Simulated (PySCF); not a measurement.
# SiNH3 (SMILES [N][SiH3]) at UCISD/STO-6G

Aim: the energy change on altering one bond length of SiNH3 at UCISD/STO-6G, from 2 runs. Input form: a Python script.

The calculation is run with PySCF 2.14.0.

15 further runs of the same task are left out: 4 that didn't finish, 11 set aside as unsound or not needed.

## 1. The structure to begin with

The species is SiNH3 (5 atoms), meant as a triplet with charge 0. As SMILES, `[N][SiH3]`. Geometry: relaxed at GFN2-xTB.

Bond lengths: N1–Si2 1.655 Å, Si2–H3 1.476 Å, Si2–H4 1.476 Å, Si2–H5 1.476 Å. Angles: N1–Si2–H3 111.3°, N1–Si2–H4 111.1°, N1–Si2–H5 111.1°, H3–Si2–H4 107.7°, H3–Si2–H5 107.7°, H4–Si2–H5 107.7°.

## 2. A single-point energy at UCISD/STO-6G

Input file job.py:

```python
from pyscf import gto, ci

molecule = gto.M(
    atom='''
N     -2.903810     0.631792     0.906143
Si     0.019351    -0.004422    -0.007219
H      0.122738    -0.591862    -2.731391
H      1.048987    -2.197714     1.374228
H      1.712734     2.162206     0.458240
''',
    charge=0,
    unit='bohr',
    max_memory=1860,
    basis='sto-6g',
    verbose=3,
    spin=2,
)

mf = molecule.UHF()
mf.conv_tol = 1e-10
mf.kernel()
if not mf.converged:
    mf = mf.newton().run(mf.mo_coeff, mf.mo_occ)

cisd = ci.CISD(mf, frozen=6)
cisd.kernel()
e_tot = cisd.e_tot
print('Final energy', e_tot)
```

Started as:

```bash
$ OMP_NUM_THREADS=1 python job.py
```

Standard output:

```text
WARN: HOMO -0.17808955578303 >= LUMO -0.178164978136141

converged SCF energy = -343.85971599103  <S^2> = 2.0137739  2S+1 = 3.0091686
E(UCISD) = -343.9310312409071  E_corr = -0.07131524987677168
Final energy -343.93103124090715
```

It took 0.68 s on 1 thread of Intel Xeon Platinum 8559C (Emerald Rapids), shared host; peak memory 0.12 GiB.

## 3. The distorted shape at the same level

Input file calc.py:

```python
from pyscf import gto, scf, ci

system = gto.M(
    atom=[
    ('N', (-2.253530, -0.582919, 0.282457)),
    ('Si', (-0.706660, -0.919589, -0.200873)),
    ('H', (-0.651950, -1.230449, -1.642443)),
    ('H', (-0.161800, -2.080229, 0.530157)),
    ('H', (0.906340, 1.144190, 0.242490)),
],
    verbose=3,
    basis='sto-6g',
    max_memory=1860,
    spin=2,
    charge=0,
)

myscf = scf.UHF(system)
myscf.conv_tol = 1e-10
myscf.kernel()
if not myscf.converged:
    myscf = myscf.newton().run(myscf.mo_coeff, myscf.mo_occ)

cisd = ci.CISD(myscf, frozen=6)
cisd.kernel()
e_final = cisd.e_tot
print('E(%s) = %.9f' % ('CISD', e_final))
```

Started as:

```bash
$ OMP_NUM_THREADS=1 python calc.py
```

Standard output:

```text
WARN: HOMO -0.15105706862496 >= LUMO -0.178072570072817

converged SCF energy = -343.719738966196  <S^2> = 2.7363156  2S+1 = 3.4561919
E(UCISD) = -343.7933658834812  E_corr = -0.07362691728504743
E(CISD) = -343.793365883
```

It took 0.7 s on 1 thread of Intel Xeon Platinum 8559C (Emerald Rapids), shared host; peak memory 0.1 GiB.

## 4. Summary of results

At UCISD/STO-6G, 6 core orbitals frozen:

| quantity | value |
| --- | --- |
| first shape: total energy | -343.93103 Eh |
| first shape: dipole moment (Hartree–Fock density) | 1.31 D |
| first shape: HOMO energy (Hartree–Fock orbitals) (highest over α and β) | -8.98 eV |
| first shape: LUMO energy (Hartree–Fock orbitals) (lowest over α and β) | 8.15 eV |
| first shape: correlation energy (6 core orbitals frozen) | -71.3 mEh |
| first shape: ⟨S²⟩ of the reference determinant | 2.014 |
| distorted shape: total energy | -343.79337 Eh |
| distorted shape: dipole moment (Hartree–Fock density) | 1.78 D |
| distorted shape: HOMO energy (Hartree–Fock orbitals) (highest over α and β) | -7.58 eV |
| distorted shape: LUMO energy (Hartree–Fock orbitals) (lowest over α and β) | 6.26 eV |
| distorted shape: correlation energy (6 core orbitals frozen) | -73.6 mEh |
| distorted shape: ⟨S²⟩ of the reference determinant | 2.736 |
| energy change with the Si2–H5 bond stretched from 1.476 to 2.657 Å | 3.746 eV |

What this shows: With the Si2–H5 bond stretched from 1.476 to 2.657 Å the energy rises by 3.75 eV (86 kcal/mol). The first shape isn't relaxed at this level, so the change isn't measured from a minimum. The minimal basis adds a large error of its own. Mulliken charges (first shape) of the mean-field density run from -0.32 on N1 to +0.78 on Si2; they depend strongly on the basis. ⟨S²⟩ (distorted shape) is 2.74 where a pure triplet has 2.00: the reference is spin-contaminated.
